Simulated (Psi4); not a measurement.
# Two attempts at CH4N (SMILES [CH2]N)

Aim: energy and one-electron properties of CH4N at U-r2SCAN50/pcSseg-2 (sfX2C, density fitting, ddCOSMO methanol).

Program for the calculation: Psi4 1.11.

### 1 Starting point

CH4N: 6 atoms, total charge 0, spin state doublet. As SMILES, `[CH2]N`. The shape is that of a PBE0-D4/def2-TZVP (4 decimals) optimisation. This is one conformer, not always the lowest.

Bond lengths: C1–N2 1.386 Å, C1–H3 1.082 Å, C1–H4 1.082 Å, N2–H5 1.008 Å, N2–H6 1.008 Å. Angles: C1–N2–H5 115.5°, C1–N2–H6 115.5°, N2–C1–H3 116.9°, N2–C1–H4 116.8°, H5–N2–H6 111.4°, H3–C1–H4 118.6°.

### 2 First attempt

File ch4n.sdf:

```

     RDKit          3D

  6  5  0  0  0  0  0  0  0  0999 V2000
   -0.3199   -0.5714   -0.1954 C   0  0  0  0  0  3  0  0  0  0  0  0
    0.3684    0.5444    0.2541 N   0  0  0  0  0  0  0  0  0  0  0  0
   -1.2855   -0.7630    0.2526 H   0  0  0  0  0  0  0  0  0  0  0  0
    0.2752   -1.4129   -0.5236 H   0  0  0  0  0  0  0  0  0  0  0  0
    1.2004    0.7786   -0.2644 H   0  0  0  0  0  0  0  0  0  0  0  0
   -0.1965    1.3603    0.4304 H   0  0  0  0  0  0  0  0  0  0  0  0
  2  1  1  0
  3  1  1  0
  4  1  1  0
  5  2  1  0
  6  2  1  0
M  RAD  1   1   2
M  END
$$$$
```

File ch4n.py:

```python
import psi4
from rdkit import Chem

psi4.set_memory('50 MB')
psi4.set_num_threads(1)
psi4.core.set_output_file('output.dat', False)

rd = Chem.SDMolSupplier('ch4n.sdf', removeHs=False, sanitize=False)[0]
xyz = rd.GetConformer().GetPositions()
atoms = '\n'.join(f'{a.GetSymbol()} {x:.4f} {y:.4f} {z:.4f}' for a, (x, y, z) in zip(rd.GetAtoms(), xyz))
geom = psi4.geometry('0 2\n' + atoms + '\nsymmetry c1')

options = {'basis': 'pcSseg-2', 'reference': 'uks', 'relativistic': 'x2c', 'ddx': True, 'ddx_model': 'cosmo', 'ddx_solvent': 'methanol', 'ddx_radii_set': 'uff'}
psi4.set_options(options)

e, wfn = psi4.energy("r2scan50", molecule=geom, return_wfn=True)
psi4.oeprop(wfn, "QUADRUPOLE", "MAYER_INDICES", "MBIS_CHARGES", "WIBERG_LOWDIN_INDICES")
print('E =', round(e, 9))
for k, v in sorted(psi4.core.scalar_variables().items()):
    print(f'{k:45s} {v:18.10f}')
```

The run is started by

```bash
python ch4n.py
```

stdout:

```text
psi4.driver.p4util.exceptions.ValidationError: set_memory(): Requested 47.7 MiB (50.0 MB); minimum 250 MiB (263 MB). Please, sir, I want some more.
```

It took 0.72 s on 1 thread of INTEL XEON PLATINUM 8581C at 2.30GHz (Emerald Rapids), shared host; peak memory 0.16 GiB.

### 3 Diagnosis

The program refused the input.

The telling line is `psi4.driver.p4util.exceptions.ValidationError: set_memory(): Requested 47.7 MiB`. The cause is that too little memory is allowed.

### 4 The mended input

ch4n.sdf is that of step 2.

File job.py:

```python
import psi4
from rdkit import Chem

psi4.set_memory(1600000000)
psi4.set_num_threads(1)
psi4.set_output_file('output.dat', False)

rd = Chem.SDMolSupplier('ch4n.sdf', removeHs=False, sanitize=False)[0]
xyz = rd.GetConformer().GetPositions()
atoms = '\n'.join(f'{a.GetSymbol()} {x:.4f} {y:.4f} {z:.4f}' for a, (x, y, z) in zip(rd.GetAtoms(), xyz))
mol = psi4.geometry('0 2\n' + atoms + '\nsymmetry c1')

psi4.set_options({
    'basis': 'pcSseg-2',
    'reference': 'uks',
    'relativistic': 'x2c',
    'ddx': True,
    'ddx_model': 'cosmo',
    'ddx_solvent': 'methanol',
    'ddx_radii_set': 'uff',
})

e, wfn = psi4.energy('r2scan50', return_wfn=True)
psi4.oeprop(wfn, 'QUADRUPOLE', 'MAYER_INDICES', 'MBIS_CHARGES', 'WIBERG_LOWDIN_INDICES')
print('E =', round(e, 9))
```

The run is started by

```bash
python job.py
```

output.dat:

```text
[...]
  Running in c1 symmetry.
[...]
  Nuclear repulsion =   37.294117751154822
[...]
  Multiplicity = 2
[...]
  Nalpha       = 9
  Nbeta        = 8
[...]
    Number of basis functions: 128
[...]
    WARNING: The X2C and Dirac Hamiltonians have substatially different eigenvalues!
             This is probably caused by the recontraction of the basis set.
[...]
   @DF-UKS iter   1:   -95.05964718868589   -4.42343e-01   4.44236e-03 DIIS/ADIIS
[...]
   @DF-UKS iter   9:   -95.21155987990095   -7.47647e-08   4.19629e-07 DIIS
[...]
   @S^2 Observed:                7.581433382E-01
[...]
    Orbital Energies [Eh]
    ---------------------
    Alpha Occupied:
       1A    -14.880173     2A    -10.653894     3A     -1.048853
       4A     -0.764500     5A     -0.608275     6A     -0.533401
       7A     -0.459180     8A     -0.442522     9A     -0.228825
    Alpha Virtual:
      10A      0.067049    11A      0.094376    12A      0.109963
      13A      0.162769    14A      0.183799    15A      0.214657
      16A      0.287646    17A      0.288489    18A      0.323772
      19A      0.331913    20A      0.361499    21A      0.394735
      22A      0.408139    23A      0.419370    24A      0.503791
      25A      0.511352    26A      0.566721    27A      0.785887
[...]
  @DF-UKS Final Energy:   -95.21155987990095
   => Energetics <=
    Nuclear Repulsion Energy =             37.2941177511548219
    One-Electron Energy =                -201.4903622710181139
    Two-Electron Energy =                  76.1327937885391748
    DFT Exchange-Correlation Energy =      -7.1428500155954966
    Empirical Dispersion Energy =           0.0000000000000000
    VV10 Nonlocal Energy =                  0.0000000000000000
    DD Solvation Energy =                 -0.0052591329813346
    Total Energy =                        -95.2115598799009462
[...]
 Multipole Moments:
 ------------------------------------------------------------------------------------
     Multipole            Electronic (a.u.)      Nuclear  (a.u.)        Total (a.u.)
 ------------------------------------------------------------------------------------
 L = 1.  Multiply by 2.5417464519 to convert [e a0] to [Debye]
 Dipole X            :          0.3037103           -0.1709349            0.1327754
 Dipole Y            :          0.5940603           -0.1272378            0.4668225
 Dipole Z            :          0.1135875           -0.2373472           -0.1237597
 Magnitude           :                                                    0.5008683
 L = 2.  Multiply by 1.3450342976 to convert [e a0^2] to [Debye ang]
 Quadrupole XX       :        -25.9542559           16.9527807           -9.0014752
 Quadrupole XY       :        -13.3916512           13.3810428           -0.0106084
[...]
```

The script printed:

```text
E = -95.21155988
```

Wall time 22 s (1 thread of INTEL XEON PLATINUM 8581C at 2.30GHz (Emerald Rapids), shared host); peak memory 1.4 GiB.

Atomic charges (e):

```csv
atom,MBIS
C1,-0.329
N2,-0.775
H3,+0.158
H4,+0.158
H5,+0.394
H6,+0.394
```

### 5 Results

Level: U-r2SCAN50/pcSseg-2 (sfX2C, density fitting, ddCOSMO methanol).

```
                          quantity         value
                      total energy  -95.21156 Eh
                     dipole moment        1.27 D
HOMO energy (highest over α and β)      -6.23 eV
 LUMO energy (lowest over α and β)       0.95 eV
        solvent term in the energy  -13.8 kJ/mol
                              ⟨S²⟩         0.758
```
